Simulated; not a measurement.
Two isomers of C4H4O: A = `C=C1CC1=O`, B = `C=C1C=C1O`.

Computed with an electronic-structure code on PBE0-D4/def2-TZVP structures; ΔE is electronic, products minus reactants. CBS: MP2 limit from def2 TZ/QZ plus the TZ coupled-cluster correction, frozen cores. Functionals use def2-TZVPP. Each species was taken in one conformer, which may not be the lowest.

(1) Which isomer does CCSD(T)/CBS put lower? Give the gap. (An estimate is asked.)

(2) Give E(B) − E(A) in kcal/mol with CCSD/def2-TZVPP, CCSD(T)/def2-TZVPP, r2SCAN-D4, ωB97M-V, B2PLYP, PBE-D4, PBE0-D4. (Best estimate.)

(3) Does the order hold for the free energy at 298.15 K (harmonic terms from PBE0-D4)? (An estimate is asked.)

Largest T1 diagnostic: 0.015.

## Answers

(1) The program gave: A, by 11.7 kcal/mol.

(2) The calculation gave: CCSD/def2-TZVPP 12.7, CCSD(T)/def2-TZVPP 13.2, r2SCAN-D4 12.2, ωB97M-V 11.3, B2PLYP 12.8, PBE-D4 12.8, PBE0-D4 11.0. None reverses the order clearly.

(3) The calculation gave: Yes: G(B) − G(A) = +12.5 kcal/mol, for one conformer each.

From PBE to PBE0 (25 % exact exchange), in def2-TZVPP and without D4, E(B) − E(A) moves by −1.9 kcal/mol. At CCSD(T), def2-SVP lies +4.9 kcal/mol from the extrapolated value and def2-TZVPP +1.5 kcal/mol.

Wall-clock times of runs on species here (9 atoms): PBE0-D4/def2-TZVPP single point (2 runs), 2.4 to 3.1 s each; PBE0-D4/def2-TZVP vibrational analysis (2 runs), 1.9 to 2.5 min each. They ran on 2 threads of Arm Neoverse V1 or Arm Neoverse V2. The hosts were shared with other jobs. The program was a development build.
